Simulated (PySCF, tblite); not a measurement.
# C₄H₄O: metal-cation adducts, part 2 of 3

tblite 0.8.0 and PySCF 2.14.0. Atoms count from 0. The steps go on from the part before.

### 11 Optimising the geometry with GFN2-xTB

This step treats C4H4AuO+, `Cc1cc1=O.[Au+]`.

The job: settings as JSON, then the geometry in Å.

```
{"job": {"kind": "relax", "xc": "GFN2-xTB", "basis": "xTB"}, "charge": 1, "multiplicity": 1}
C     -1.318300    -0.023600    -0.011900
C      0.126500     0.026700    -0.028100
C      1.293600    -0.713500    -0.000600
C      1.389100     0.732100    -0.025600
O      2.033800     1.726000     0.005900
H     -1.736700    -1.046400    -0.000800
H     -1.716100     0.509300    -0.909500
H     -1.709100     0.540400     0.871400
H      1.689400    -1.728900    -0.004400
Au     0.924700     0.009000     1.960700
```

Log:

```text
step      E/eV     max force
  0    -488.19792    2.172
  1    -488.31468    2.632
  2    -488.42799    1.776
  3    -488.53895    1.315
  4    -488.66737    1.042
  5    -488.77271    1.093
  6    -488.84061    0.843
  7    -488.93456    0.858
  8    -488.99369    1.027
  9    -489.04439    0.608
 10    -489.06279    0.390
 11    -489.07858    0.448
 12    -489.09868    0.753
 13    -489.11104    0.336
 14    -489.11898    0.295
 15    -489.12423    0.184
 16    -489.12840    0.217
 17    -489.13166    0.194
 18    -489.13341    0.100
 19    -489.13450    0.084
 20    -489.13557    0.103
 21    -489.13658    0.106
 22    -489.13745    0.081
 23    -489.13827    0.078
 24    -489.13915    0.081
 25    -489.13993    0.068
 26    -489.14043    0.054
 27    -489.14073    0.052
 28    -489.14099    0.057
 29    -489.14128    0.062
 30    -489.14160    0.048
 31    -489.14190    0.063
 32    -489.14223    0.067
 33    -489.14270    0.081
 34    -489.14325    0.078
 35    -489.14372    0.049
 36    -489.14399    0.044
 37    -489.14420    0.049
 38    -489.14452    0.076
 39    -489.14506    0.092
 40    -489.14579    0.100
 41    -489.14643    0.077
 42    -489.14681    0.060
 43    -489.14704    0.040
 44    -489.14731    0.062
 45    -489.14762    0.066
 46    -489.14788    0.049
 47    -489.14808    0.044
 48    -489.14831    0.059
 49    -489.14864    0.085
 50    -489.14906    0.095
 51    -489.14943    0.069
 52    -489.14971    0.047
 53    -489.14990    0.052
 54    -489.15012    0.056
 55    -489.15026    0.038
 56    -489.15031    0.017
 57    -489.15032    0.012
 58    -489.15034    0.013
 59    -489.15034    0.008
```

The steps of the relaxation: (not every step is listed)

```csv
step,energy from step 0 (eV),largest force (eV/Å)
0,0.0000,2.1720
1,-0.1168,2.6318
2,-0.2301,1.7762
3,-0.3410,1.3145
4,-0.4694,1.0419
5,-0.5748,1.0930
6,-0.6427,0.8428
7,-0.7366,0.8579
8,-0.7958,1.0274
12,-0.9008,0.7535
16,-0.9305,0.2170
20,-0.9376,0.1026
24,-0.9412,0.0813
28,-0.9431,0.0572
32,-0.9443,0.0672
36,-0.9461,0.0440
40,-0.9479,0.1001
44,-0.9494,0.0617
48,-0.9504,0.0591
52,-0.9518,0.0466
54,-0.9522,0.0558
55,-0.9523,0.0380
56,-0.9524,0.0171
57,-0.9524,0.0117
58,-0.9524,0.0126
59,-0.9524,0.0082
```

Distances of close pairs at the start and the end, largest changes first:

```
  bond  before (Å)  after (Å)  change (Å)
C3–Au9       2.164      2.643      +0.479
C1–Au9       2.143      2.241      +0.098
C2–Au9       2.122      2.057      -0.066
 C1–C2       1.382      1.436      +0.054
 C0–H7       1.118      1.090      -0.028
 C1–C3       1.446      1.468      +0.021
 C0–H6       1.117      1.097      -0.021
 C2–C3       1.449      1.469      +0.020
```

The final coordinates are the input of the step that follows.

### 12 Vibrational analysis with GFN2-xTB

The job: settings as JSON, then the geometry in Å.

```
{"job": {"kind": "ir", "xc": "GFN2-xTB", "basis": "xTB"}, "charge": 1, "multiplicity": 1}
C     -1.319492     0.013752     0.011110
C      0.101284     0.106197     0.321415
C      1.321158    -0.645400     0.226748
C      1.346264     0.801801    -0.025666
O      1.907345     1.767888    -0.373350
H     -1.723271    -0.987230     0.153529
H     -1.423355     0.292906    -1.044194
H     -1.905475     0.744574     0.568660
H      1.618928    -1.571301    -0.241373
Au     1.053474    -0.492059     2.260249
```

Log:

```text
mode    cm-1     km/mol
  1     106.7     19.27
  2     119.2      1.25
  3     162.6      4.37
  4     239.1      8.16
  5     291.5     12.00
  6     405.9     28.82
  7     511.6      8.89
  8     573.2      1.57
  9     665.3     34.92
 10     817.0     16.87
 11     859.3     37.73
 12     917.3     75.81
 13     974.7     28.66
 14    1002.7      9.07
 15    1127.0      6.47
 16    1343.6    121.40
 17    1371.1     39.90
 18    1416.8     21.24
 19    1487.9    129.90
 20    2066.3    720.14
 21    2944.0     37.83
 22    3017.8     16.12
 23    3031.2      0.65
 24    3039.9     29.19
ZPE 170.418  H(298)-E 191.135  G(298)-E 83.629 kJ/mol  S 360.58 J/(mol K)
```

Which atoms move in the most intense modes:

| cm⁻¹ | km/mol | atoms |
| --- | --- | --- |
| 665 | 34.9 | C3 32 %, C0 19 %, H8 17 %, C1 13 % |
| 859 | 37.7 | H8 69 %, C2 17 % |
| 917 | 75.8 | H6 32 %, C0 19 %, C2 13 %, C1 11 % |
| 1344 | 121.4 | H7 36 %, H6 36 %, C0 14 %, H5 13 % |
| 1371 | 39.9 | H6 43 %, H5 41 % |
| 1488 | 129.9 | C1 59 %, C2 18 % |
| 2066 | 720.1 | C3 67 %, O4 29 % |
| 2944 | 37.8 | H6 91 % |

### 13 Geometry optimisation at PBE0-D3(BJ)/def2-SVP

This step treats C4H4AuO+, `Cc1cc1=O.[Au+]`.

The job, as its differences from that of step 12:

```diff
@@ -1,2 +1,2 @@
-{"job": {"kind": "ir", "xc": "GFN2-xTB", "basis": "xTB"}, "charge": 1, "multiplicity": 1}
+{"job": {"xc": "PBE0", "basis": "def2-SVP", "d3": "d3bj", "grid": 1, "kind": "geom"}, "charge": 1, "multiplicity": 1}
 C     -1.319492     0.013752     0.011110
```

Log:

```text
step   0  E = -364.97329043  max force = 0.014493
step   1  E = -364.97558607  max force = 0.003599
step   2  E = -364.97572084  max force = 0.000547
step   3  E = -364.97572564  max force = 0.000156
optimisation converged
```

Wall time 25 s (1 thread of Arm Neoverse V2, shared host).

Step by step:

```
step  energy from step 0 (eV)  largest force component (eV/Å)
   0                   0.0000                          0.7453
   1                  -0.0625                          0.1851
   2                  -0.0661                          0.0281
   3                  -0.0663                          0.0080
```

Distances of close pairs at the start and the end, largest changes first:

```csv
bond,before (Å),after (Å),change (Å)
C2–Au9,2.057,2.132,+0.075
C1–Au9,2.241,2.289,+0.047
C2–H8,1.079,1.099,+0.020
C1–C2,1.436,1.425,-0.011
C0–H6,1.097,1.107,+0.011
C0–H5,1.089,1.098,+0.010
C0–H7,1.090,1.099,+0.009
C3–O4,1.170,1.179,+0.009
```

The final coordinates are the input of the step that follows.

| at the end point | value |
| --- | --- |
| point group (found at 0.08 Å tolerance) | C1 |
| rotational constants (GHz, main isotopes) | 3.420, 1.384, 1.096 |

### 14 Single point (C4H4AuO+): wB97X-D3(BJ)/def2-TZVP

Geometry: PBE0-D3(BJ)/def2-SVP.

The job: settings as JSON, then the geometry in Å.

```
{"job": {"kind": "sp", "xc": "wB97X", "basis": "def2-TZVP", "d3": "d3bj", "grid": 2}, "charge": 1, "multiplicity": 1}
C     -1.331048     0.019204     0.024286
C      0.106789     0.098858     0.294253
C      1.316855    -0.643420     0.166992
C      1.357643     0.818964    -0.009553
O      1.915639     1.796675    -0.360076
H     -1.741735    -0.987435     0.179850
H     -1.453042     0.289838    -1.042276
H     -1.890588     0.773829     0.595511
H      1.638345    -1.609453    -0.247755
Au     1.055526    -0.529496     2.279853
```

Log:

```text
coarse grid: 44728 points
cycle   1  E = -364.0793083507  dE = -1.258e+01  |g| = 2.344e+00  |ddm| = 2.032e+01
cycle   2  E = -336.1557142865  dE =  2.792e+01  |g| = 7.343e+00  |ddm| = 1.911e+01
cycle   3  E = -365.0565863095  dE = -2.890e+01  |g| = 1.049e+00  |ddm| = 1.885e+01
cycle   4  E = -365.3370934415  dE = -2.805e-01  |g| = 1.171e+00  |ddm| = 4.330e+00
cycle   5  E = -365.5659823673  dE = -2.289e-01  |g| = 3.411e-01  |ddm| = 9.150e-01
cycle   6  E = -365.5978895750  dE = -3.191e-02  |g| = 2.230e-01  |ddm| = 6.083e-01
cycle   7  E = -365.6153039567  dE = -1.741e-02  |g| = 9.820e-02  |ddm| = 4.536e-01
cycle   8  E = -365.6221455822  dE = -6.842e-03  |g| = 3.658e-02  |ddm| = 5.183e-01
cycle   9  E = -365.6228295937  dE = -6.840e-04  |g| = 1.661e-02  |ddm| = 1.035e-01
cycle  10  E = -365.6231679325  dE = -3.383e-04  |g| = 8.876e-03  |ddm| = 9.340e-02
cycle  11  E = -365.6232968110  dE = -1.289e-04  |g| = 3.570e-03  |ddm| = 6.853e-02
cycle  12  E = -365.6233184327  dE = -2.162e-05  |g| = 1.176e-03  |ddm| = 3.228e-02
cycle  13  E = -365.6233200379  dE = -1.605e-06  |g| = 4.235e-04  |ddm| = 6.499e-03
final grid: 93120 points
cycle  14  E = -365.6233042397  dE = -1.638e-07  |g| = 3.228e-04  |ddm| = 2.687e-03
cycle  15  E = -365.6233042876  dE = -4.789e-08  |g| = 2.749e-04  |ddm| = 1.109e-03
cycle  16  E = -365.6233043087  dE = -2.112e-08  |g| = 9.130e-05  |ddm| = 4.799e-04
cycle  17  E = -365.6233043207  dE = -1.200e-08  |g| = 6.759e-05  |ddm| = 6.402e-04
cycle  18  E = -365.6233043241  dE = -3.412e-09  |g| = 1.878e-05  |ddm| = 3.619e-04
converged SCF energy = -365.6233043241
```

Run time: 15 s. Hardware: 1 thread of Arm Neoverse V2, shared host; peak memory 0.8 GiB.

### 15 Optimising the geometry with GFN2-xTB

This step treats C₄H₄LiO+, `Cc1cc1=O.[Li+]`.

The job: settings as JSON, then the geometry in Å.

```
{"job": {"kind": "relax", "xc": "GFN2-xTB", "basis": "xTB"}, "charge": 1, "multiplicity": 1}
C     -1.318300    -0.023600    -0.011900
C      0.126500     0.026700    -0.028100
C      1.293600    -0.713500    -0.000600
C      1.389100     0.732100    -0.025600
O      2.033800     1.726000     0.005900
H     -1.736700    -1.046400    -0.000800
H     -1.716100     0.509300    -0.909500
H     -1.709100     0.540400     0.871400
H      1.689400    -1.728900    -0.004400
Li     3.100500     3.455000     0.114400
```

Log:

```text
step      E/eV     max force
  0    -394.20696    5.214
  1    -394.07314    7.858
  2    -394.38042    1.101
  3    -394.41090    1.043
  4    -394.44575    1.023
  5    -394.57088    0.986
  6    -394.60959    0.916
  7    -394.63988    0.216
  8    -394.64398    0.202
  9    -394.64651    0.150
 10    -394.64790    0.115
 11    -394.64905    0.102
 12    -394.64984    0.081
 13    -394.65043    0.080
 14    -394.65098    0.073
 15    -394.65158    0.090
 16    -394.65219    0.094
 17    -394.65273    0.078
 18    -394.65316    0.059
 19    -394.65348    0.047
 20    -394.65373    0.042
 21    -394.65391    0.031
 22    -394.65401    0.027
 23    -394.65405    0.015
 24    -394.65407    0.012
 25    -394.65409    0.012
 26    -394.65410    0.013
 27    -394.65411    0.010
 28    -394.65412    0.009
```

Relaxation path: (the energy doesn't fall at every step)

```
step  energy from step 0 (eV)  largest force (eV/Å)
   0                   0.0000                5.2137
   1                   0.1338                7.8576
   2                  -0.1735                1.1006
   3                  -0.2039                1.0428
   4                  -0.2388                1.0230
   5                  -0.3639                0.9862
   6                  -0.4026                0.9156
   7                  -0.4329                0.2161
   8                  -0.4370                0.2023
   9                  -0.4395                0.1504
  10                  -0.4409                0.1150
  11                  -0.4421                0.1016
  12                  -0.4429                0.0813
  13                  -0.4435                0.0799
  14                  -0.4440                0.0732
  15                  -0.4446                0.0903
  16                  -0.4452                0.0938
  17                  -0.4458                0.0778
  18                  -0.4462                0.0591
  19                  -0.4465                0.0471
  20                  -0.4468                0.0423
  21                  -0.4470                0.0313
  22                  -0.4471                0.0273
  23                  -0.4471                0.0154
  24                  -0.4471                0.0118
  25                  -0.4471                0.0124
  26                  -0.4471                0.0129
  27                  -0.4472                0.0101
  28                  -0.4472                0.0088
```

Close pairs (by a distance rule), those that changed most:

```csv
bond,before (Å),after (Å),change (Å)
O4–Li9,2.034,1.662,-0.372
C2–C3,1.449,1.398,-0.051
C3–O4,1.185,1.232,+0.047
C1–C3,1.446,1.414,-0.032
C0–H7,1.118,1.091,-0.027
C0–H6,1.117,1.091,-0.026
C2–H8,1.090,1.067,-0.023
C0–H5,1.105,1.088,-0.017
```

The end geometry stands in the next job.

### 16 Infrared spectrum with GFN2-xTB

The job: settings as JSON, then the geometry in Å.

```
{"job": {"kind": "ir", "xc": "GFN2-xTB", "basis": "xTB"}, "charge": 1, "multiplicity": 1}
C     -1.317219     0.007705    -0.014191
C      0.132211     0.033746    -0.008024
C      1.309207    -0.668696    -0.009940
C      1.363974     0.728510     0.008686
O      2.010488     1.776803     0.029240
H     -1.699951    -1.010426    -0.003900
H     -1.686052     0.529886    -0.898730
H     -1.695612     0.554616     0.850893
H      1.786573    -1.623014    -0.017485
Li     2.949040     3.148015     0.074331
```

Log:

```text
mode    cm-1     km/mol
  1      49.4      1.06
  2     113.6     69.19
  3     141.7    103.45
  4     255.5     13.95
  5     310.1      0.25
  6     517.8     21.20
  7     524.7     17.56
  8     537.1    145.58
  9     780.0     40.99
 10     794.4      8.93
 11     888.0     18.48
 12     969.7     17.10
 13     984.0      4.47
 14    1056.8     47.03
 15    1226.7     25.35
 16    1353.4     92.01
 17    1404.8     21.96
 18    1414.2     11.96
 19    1599.7    684.44
 20    2004.7    618.58
 21    2991.3      2.84
 22    3008.5      4.94
 23    3045.6      0.13
 24    3185.8     25.79
ZPE 174.401  H(298)-E 195.024  G(298)-E 94.973 kJ/mol  S 335.57 J/(mol K)
```

Which atoms move in the most intense modes:

```
cm⁻¹  km/mol                               atoms
 114    69.2          Li9 59 %, O4 12 %, C0 11 %
 142   103.5                   Li9 46 %, O4 35 %
 537   145.6                            Li9 83 %
 780    41.0                    H8 70 %, C2 24 %
1057    47.0  C2 22 %, O4 21 %, H5 14 %, C1 11 %
1353    92.0           H7 38 %, H6 38 %, C0 16 %
1600   684.4  C1 48 %, C2 17 %, C3 14 %, O4 13 %
2005   618.6           C3 58 %, C1 19 %, O4 11 %
```

### 17 Geometry optimisation at PBE0-D3(BJ)/def2-SVP

This step treats C4H4LiO+, `Cc1cc1=O.[Li+]`.

The job, as its differences from that of step 16:

```diff
@@ -1,2 +1,2 @@
-{"job": {"kind": "ir", "xc": "GFN2-xTB", "basis": "xTB"}, "charge": 1, "multiplicity": 1}
+{"job": {"xc": "PBE0", "basis": "def2-SVP", "d3": "d3bj", "grid": 1, "kind": "geom"}, "charge": 1, "multiplicity": 1}
 C     -1.317219     0.007705    -0.014191
```

Log:

```text
step   0  E = -236.89558665  max force = 0.027360
step   1  E = -236.89687536  max force = 0.003604
step   2  E = -236.89694260  max force = 0.001458
step   3  E = -236.89677764  max force = 0.002040
step   4  E = -236.89686946  max force = 0.001418
step   5  E = -236.89686172  max force = 0.001517
step   6  E = -236.89688024  max force = 0.000875
step   7  E = -236.89689119  max force = 0.000464
step   8  E = -236.89689461  max force = 0.000120
step   9  E = -236.89689648  max force = 0.000206
step  10  E = -236.89689978  max force = 0.000213
step  11  E = -236.89690573  max force = 0.000229
step  12  E = -236.89690932  max force = 0.000213
step  13  E = -236.89690982  max force = 0.000098
step  14  E = -236.89690908  max force = 0.000087
optimisation converged
```

Wall time 34 s (1 thread of Arm Neoverse V2, shared host).

Step by step: (the energy doesn't fall at every step)

```csv
step,energy from step 0 (eV),largest force component (eV/Å)
0,0.0000,1.4069
1,-0.0351,0.1853
2,-0.0369,0.0750
3,-0.0324,0.1049
4,-0.0349,0.0729
5,-0.0347,0.0780
6,-0.0352,0.0450
7,-0.0355,0.0239
8,-0.0356,0.0062
9,-0.0356,0.0106
10,-0.0357,0.0110
11,-0.0359,0.0118
12,-0.0360,0.0110
13,-0.0360,0.0050
14,-0.0360,0.0045
```

Close pairs (by a distance rule), those that changed most:

```csv
bond,before (Å),after (Å),change (Å)
O4–Li9,1.662,1.709,+0.046
C2–H8,1.067,1.092,+0.025
C0–C1,1.450,1.465,+0.016
C0–H7,1.091,1.101,+0.010
C0–H6,1.091,1.101,+0.010
C1–C2,1.371,1.361,-0.009
C0–H5,1.088,1.097,+0.009
C1–C3,1.414,1.405,-0.009
```

The end geometry stands in the next job.

| at the end point | value |
| --- | --- |
| point group (found at 0.08 Å tolerance) | Cs |
| rotational constants (GHz, main isotopes) | 11.101, 2.481, 2.054 |

### 18 Single point (C4H4LiO+): wB97X-D3(BJ)/def2-TZVP

Geometry: PBE0-D3(BJ)/def2-SVP.

The job: settings as JSON, then the geometry in Å.

```
{"job": {"kind": "sp", "xc": "wB97X", "basis": "def2-TZVP", "d3": "d3bj", "grid": 2}, "charge": 1, "multiplicity": 1}
C     -1.313731     0.044992    -0.234175
C      0.139097     0.039987    -0.042550
C      1.286167    -0.686833     0.054172
C      1.362637     0.698465     0.168666
O      2.016818     1.730926     0.332869
H     -1.712317    -0.967868    -0.370122
H     -1.565735     0.663278    -1.110052
H     -1.795852     0.519307     0.635070
H      1.733827    -1.682657     0.037484
Li     3.003479     3.110332     0.539930
```

Log:

```text
coarse grid: 8984 points
cycle   1  E = -237.4042726595  dE =  1.374e+00  |g| = 7.988e-01  |ddm| = 2.514e+00
cycle   2  E = -237.3342037707  dE =  7.007e-02  |g| = 1.062e+00  |ddm| = 1.416e+00
cycle   3  E = -237.5306738273  dE = -1.965e-01  |g| = 4.494e-02  |ddm| = 8.398e-01
cycle   4  E = -237.5312747406  dE = -6.009e-04  |g| = 1.979e-02  |ddm| = 1.397e-01
cycle   5  E = -237.5313628187  dE = -8.808e-05  |g| = 6.488e-03  |ddm| = 3.201e-02
cycle   6  E = -237.5313750856  dE = -1.227e-05  |g| = 1.273e-03  |ddm| = 1.104e-02
cycle   7  E = -237.5313759624  dE = -8.768e-07  |g| = 4.204e-04  |ddm| = 3.888e-03
final grid: 88376 points
cycle   8  E = -237.5224248335  dE = -1.446e-04  |g| = 3.456e-03  |ddm| = 9.339e-02
cycle   9  E = -237.5224266156  dE = -1.782e-06  |g| = 1.891e-03  |ddm| = 7.450e-03
cycle  10  E = -237.5224271586  dE = -5.430e-07  |g| = 9.308e-04  |ddm| = 1.689e-03
cycle  11  E = -237.5224273110  dE = -1.524e-07  |g| = 2.490e-04  |ddm| = 9.818e-04
cycle  12  E = -237.5224273230  dE = -1.208e-08  |g| = 4.381e-05  |ddm| = 2.173e-04
cycle  13  E = -237.5224273239  dE = -8.625e-10  |g| = 2.671e-05  |ddm| = 9.200e-05
converged SCF energy = -237.5224273239
```

It took 6.4 s on 1 thread of Arm Neoverse V2, shared host; peak memory 0.64 GiB.

### 19 Relaxing the molecule with GFN2-xTB

This step treats C4H4OZn (+2), `Cc1cc1=O.[Zn+2]`.

The job: settings as JSON, then the geometry in Å.

```
{"job": {"kind": "relax", "xc": "GFN2-xTB", "basis": "xTB"}, "charge": 2, "multiplicity": 1}
C     -1.318300    -0.023600    -0.011900
C      0.126500     0.026700    -0.028100
C      1.293600    -0.713500    -0.000600
C      1.389100     0.732100    -0.025600
O      2.033800     1.726000     0.005900
H     -1.736700    -1.046400    -0.000800
H     -1.716100     0.509300    -0.909500
H     -1.709100     0.540400     0.871400
H      1.689400    -1.728900    -0.004400
Zn     3.067300     3.401600     0.110900
```

Log:

```text
step      E/eV     max force
  0    -379.99952    3.887
  1    -380.42793    3.085
  2    -380.78926    3.073
  3    -381.02368    2.167
  4    -381.11868    0.732
  5    -381.15572    0.718
  6    -381.18205    1.143
  7    -381.21157    0.670
  8    -381.24530    0.536
  9    -381.28393    0.547
 10    -381.29711    0.455
 11    -381.31350    0.358
 12    -381.32007    0.223
 13    -381.32820    0.238
 14    -381.33561    0.237
 15    -381.34274    0.252
 16    -381.34792    0.180
 17    -381.35156    0.149
 18    -381.35453    0.163
 19    -381.35811    0.144
 20    -381.36113    0.143
 21    -381.36283    0.126
 22    -381.36387    0.122
 23    -381.36530    0.112
 24    -381.36750    0.128
 25    -381.37014    0.173
 26    -381.37246    0.203
 27    -381.37485    0.190
 28    -381.37815    0.221
 29    -381.38179    0.204
 30    -381.38410    0.101
 31    -381.38477    0.048
 32    -381.38499    0.042
 33    -381.38521    0.038
 34    -381.38546    0.042
 35    -381.38559    0.025
 36    -381.38563    0.016
 37    -381.38565    0.016
 38    -381.38568    0.015
 39    -381.38570    0.012
 40    -381.38571    0.007
```

Along the way: (not every step is listed)

| step | energy from step 0 (eV) | largest force (eV/Å) |
| --- | --- | --- |
| 0 | 0.0000 | 3.8870 |
| 1 | -0.4284 | 3.0849 |
| 2 | -0.7897 | 3.0730 |
| 3 | -1.0242 | 2.1673 |
| 4 | -1.1192 | 0.7317 |
| 5 | -1.1562 | 0.7181 |
| 6 | -1.1825 | 1.1431 |
| 7 | -1.2120 | 0.6698 |
| 8 | -1.2458 | 0.5364 |
| 10 | -1.2976 | 0.4551 |
| 12 | -1.3205 | 0.2230 |
| 14 | -1.3361 | 0.2367 |
| 16 | -1.3484 | 0.1804 |
| 18 | -1.3550 | 0.1633 |
| 20 | -1.3616 | 0.1427 |
| 22 | -1.3644 | 0.1221 |
| 24 | -1.3680 | 0.1281 |
| 26 | -1.3729 | 0.2033 |
| 28 | -1.3786 | 0.2209 |
| 30 | -1.3846 | 0.1007 |
| 32 | -1.3855 | 0.0424 |
| 34 | -1.3859 | 0.0419 |
| 35 | -1.3861 | 0.0252 |
| 36 | -1.3861 | 0.0161 |
| 37 | -1.3861 | 0.0159 |
| 38 | -1.3862 | 0.0150 |
| 39 | -1.3862 | 0.0122 |
| 40 | -1.3862 | 0.0073 |

Distances of close pairs at the start and the end, largest changes first:

```csv
bond,before (Å),after (Å),change (Å)
O4–Zn9,1.971,2.307,+0.336
C1–C3,1.446,1.642,+0.196
C0–C1,1.446,1.378,-0.067
C2–C3,1.449,1.382,-0.067
C1–C2,1.382,1.338,-0.044
C3–O4,1.185,1.168,-0.017
C0–H7,1.118,1.106,-0.013
C0–H6,1.117,1.106,-0.011
```

The final coordinates are the input of the step that follows.

[end of part 2 of 3]
